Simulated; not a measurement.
Steps of a relaxation of C₃H₆FN (`C=CNCF`) with RKS PBE-D4/def2-SVP.

```sh
$ dft run in.yaml --threads 4 --pin off --events-out ev --progress --plain --max-ram 10444MiB
```

```yaml
crystal:
  periodic: [false, false, false]
  atoms:
    - {symbol: C, position_ang: [-0.843800, 1.400900, 0.372300]}
    - {symbol: C, position_ang: [-0.760600, 0.181000, 0.771600]}
    - {symbol: N, position_ang: [-0.075500, -0.827700, 0.180600]}
    - {symbol: C, position_ang: [1.020500, -0.693100, -0.845500]}
    - {symbol: F, position_ang: [1.502900, -1.938900, -1.027100]}
    - {symbol: H, position_ang: [-1.504600, 2.159500, 0.921500]}
    - {symbol: H, position_ang: [-0.387800, 1.817400, -0.535000]}
    - {symbol: H, position_ang: [-1.234200, -0.119500, 1.670800]}
    - {symbol: H, position_ang: [0.112400, -1.632200, 0.817200]}
    - {symbol: H, position_ang: [0.502400, -0.394400, -1.767900]}
    - {symbol: H, position_ang: [1.733500, -0.010100, -0.537800]}
basis:
  gaussian: {orbitals: def2-SVP}
hamiltonian: {xc: pbe, dispersion: d4}
relax: {f_tol: 0.03, max_steps: 200}
```

Positions (Å) and forces (eV/Å) along the path, 11 of 21 steps:

```xyz
11
step=1 energy=-7400.1714 eV
C    -0.844    1.401    0.372   -1.466    5.664   -0.721
C    -0.761    0.181    0.772    0.876   -2.507    0.293
N    -0.075   -0.828    0.181    1.665   -2.157   -0.264
C     1.020   -0.693   -0.846   -4.469   -1.737    0.356
F     1.503   -1.939   -1.027    0.767   -0.621   -0.014
H    -1.505    2.159    0.921    0.795   -0.984   -0.536
H    -0.388    1.817   -0.535    0.190   -0.142   -0.137
H    -1.234   -0.119    1.671   -0.882   -0.503    1.328
H     0.112   -1.632    0.817    0.010    0.534   -0.632
H     0.502   -0.394   -1.768    0.130    0.522   -0.496
H     1.734   -0.010   -0.538    2.383    1.931    0.823
11
step=2 energy=-7400.6506 eV
C    -0.849    1.429    0.346   -0.244    1.340   -0.047
C    -0.739    0.170    0.796   -0.043   -0.362   -0.206
N    -0.069   -0.876    0.206    0.828   -0.635   -0.380
C     0.964   -0.704   -0.840   -1.698   -0.411    0.693
F     1.523   -1.928   -1.052    0.287   -0.231   -0.047
H    -1.474    2.171    0.888    0.184   -0.386   -0.121
H    -0.351    1.825   -0.552    0.085   -0.176   -0.029
H    -1.295   -0.142    1.685   -0.126   -0.040    0.320
H     0.163   -1.658    0.834   -0.001    0.175   -0.214
H     0.476   -0.360   -1.777   -0.003    0.188   -0.082
H     1.716    0.016   -0.512    0.730    0.537    0.114
11
step=4 energy=-7400.7304 eV
C    -0.825    1.423    0.320    0.031   -0.117   -0.102
C    -0.760    0.146    0.778    0.076    0.127    0.112
N    -0.067   -0.913    0.220    0.058   -0.008   -0.140
C     0.922   -0.690   -0.809   -0.158   -0.014    0.174
F     1.516   -1.893   -1.100    0.005   -0.043   -0.041
H    -1.451    2.155    0.842   -0.056    0.027    0.053
H    -0.305    1.772   -0.587    0.010   -0.055    0.044
H    -1.298   -0.130    1.704   -0.027    0.008   -0.111
H     0.191   -1.673    0.853    0.016   -0.006    0.039
H     0.432   -0.282   -1.722   -0.038    0.030   -0.021
H     1.711    0.030   -0.479    0.082    0.051   -0.008
11
step=5 energy=-7400.7398 eV
C    -0.830    1.411    0.301    0.049   -0.065    0.039
C    -0.744    0.148    0.791   -0.155    0.046   -0.071
N    -0.043   -0.914    0.245   -0.031    0.042    0.003
C     0.919   -0.684   -0.795    0.137   -0.050   -0.032
F     1.461   -1.894   -1.169   -0.076    0.086    0.012
H    -1.481    2.139    0.803   -0.004    0.006   -0.018
H    -0.289    1.746   -0.596    0.005    0.020    0.025
H    -1.321   -0.126    1.691    0.039   -0.013   -0.004
H     0.222   -1.663    0.887    0.056   -0.022    0.045
H     0.415   -0.209   -1.671   -0.008   -0.018    0.038
H     1.755   -0.010   -0.465   -0.012   -0.033   -0.038
11
step=9 energy=-7400.7611 eV
C    -0.936    1.395    0.250   -0.032   -0.081    0.011
C    -0.752    0.161    0.780   -0.065    0.056    0.155
N     0.142   -0.818    0.379    0.060    0.316   -0.284
C     0.988   -0.682   -0.757    0.237   -0.512   -0.118
F     1.023   -1.906   -1.436    0.107    0.238    0.012
H    -1.704    2.050    0.677   -0.093   -0.012   -0.053
H    -0.360    1.782   -0.605    0.027    0.023    0.090
H    -1.374   -0.166    1.632    0.051    0.096    0.026
H     0.394   -1.541    1.055   -0.014    0.037   -0.064
H     0.590    0.095   -1.452   -0.054   -0.076    0.260
H     2.054   -0.426   -0.502   -0.224   -0.085   -0.034
11
step=10 energy=-7400.7721 eV
C    -0.949    1.403    0.254   -0.107    0.028    0.009
C    -0.734    0.178    0.794   -0.103   -0.098   -0.035
N     0.162   -0.801    0.386    0.154    0.318   -0.086
C     0.999   -0.697   -0.760    0.225   -0.292   -0.138
F     0.971   -1.906   -1.476    0.045    0.379    0.163
H    -1.802    2.005    0.611    0.225   -0.058    0.009
H    -0.342    1.819   -0.566   -0.082   -0.034    0.024
H    -1.345   -0.146    1.655   -0.012    0.000   -0.046
H     0.400   -1.535    1.056   -0.004    0.032   -0.020
H     0.622    0.122   -1.420    0.034   -0.162    0.197
H     2.084   -0.500   -0.513   -0.374   -0.112   -0.076
11
step=13 energy=-7400.8159 eV
C    -1.057    1.366    0.192   -0.124    0.138   -0.031
C    -0.717    0.201    0.782   -0.036   -0.183    0.068
N     0.281   -0.709    0.443    0.135    0.032    0.081
C     1.069   -0.705   -0.726    0.177   -0.202   -0.422
F     0.695   -1.743   -1.641    0.192    0.663    0.511
H    -1.892    1.943    0.618    0.084   -0.029   -0.058
H    -0.562    1.783   -0.698    0.004   -0.048   -0.009
H    -1.274   -0.120    1.681    0.036    0.032   -0.037
H     0.428   -1.471    1.104    0.016   -0.029   -0.088
H     0.929    0.283   -1.246    0.199   -0.494    0.179
H     2.166   -0.886   -0.488   -0.683    0.121   -0.196
11
step=16 energy=-7400.9063 eV
C    -1.131    1.254    0.098    0.272   -0.278   -0.118
C    -0.669    0.208    0.829   -0.209    0.249   -0.038
N     0.413   -0.632    0.560    0.020   -0.309    0.052
C     1.103   -0.643   -0.671    0.243    0.032   -0.275
F     0.378   -1.294   -1.707    0.389    0.332    0.355
H    -1.954    1.866    0.490    0.012   -0.016    0.015
H    -0.727    1.520   -0.900   -0.094   -0.079    0.238
H    -1.149   -0.028    1.797    0.046    0.044   -0.046
H     0.412   -1.533    1.057   -0.050    0.346   -0.096
H     1.307    0.418   -1.002   -0.129   -0.560    0.118
H     2.080   -1.193   -0.530   -0.500    0.238   -0.205
11
step=19 energy=-7400.9480 eV
C    -1.146    1.181    0.057    0.069   -0.012   -0.157
C    -0.660    0.205    0.856    0.060    0.041    0.031
N     0.392   -0.667    0.567   -0.030    0.048   -0.027
C     1.104   -0.611   -0.651   -0.029   -0.005    0.031
F     0.373   -1.057   -1.762   -0.028   -0.020   -0.035
H    -1.914    1.867    0.440    0.028   -0.009   -0.012
H    -0.808    1.310   -0.988   -0.092   -0.022    0.172
H    -1.053    0.079    1.880   -0.028   -0.021   -0.034
H     0.375   -1.565    1.053    0.010   -0.023    0.006
H     1.387    0.443   -0.856    0.018    0.051    0.006
H     2.014   -1.242   -0.576    0.023   -0.028    0.019
11
step=20 energy=-7400.9482 eV
C    -1.151    1.181    0.055    0.083   -0.046   -0.126
C    -0.657    0.207    0.852    0.019    0.053    0.046
N     0.387   -0.672    0.561   -0.003    0.065   -0.026
C     1.108   -0.615   -0.649   -0.064    0.031   -0.033
F     0.380   -1.047   -1.770    0.009   -0.009   -0.003
H    -1.912    1.867    0.446   -0.031    0.032    0.041
H    -0.835    1.312   -0.993   -0.015   -0.045    0.082
H    -1.043    0.086    1.878   -0.040   -0.023    0.000
H     0.377   -1.563    1.057    0.001   -0.051    0.015
H     1.399    0.440   -0.844    0.013    0.032   -0.014
H     2.013   -1.252   -0.573    0.029   -0.038    0.019
11
step=21 energy=-7400.9493 eV
C    -1.147    1.179    0.056   -0.018    0.016    0.018
C    -0.655    0.211    0.859   -0.009   -0.006   -0.025
N     0.389   -0.667    0.564    0.015   -0.021    0.006
C     1.106   -0.609   -0.650    0.006   -0.022    0.017
F     0.379   -1.051   -1.768   -0.011    0.004   -0.006
H    -1.907    1.871    0.443    0.007   -0.007   -0.006
H    -0.828    1.296   -0.990    0.005    0.001   -0.006
H    -1.051    0.080    1.881    0.000    0.008    0.004
H     0.373   -1.565    1.048    0.003    0.010    0.002
H     1.396    0.445   -0.852    0.003    0.007    0.005
H     2.011   -1.248   -0.569   -0.001    0.010   -0.010
```

Run time 19 s (4 threads of an Arm Neoverse V2 on a shared host); peak host memory 0.19 GiB.
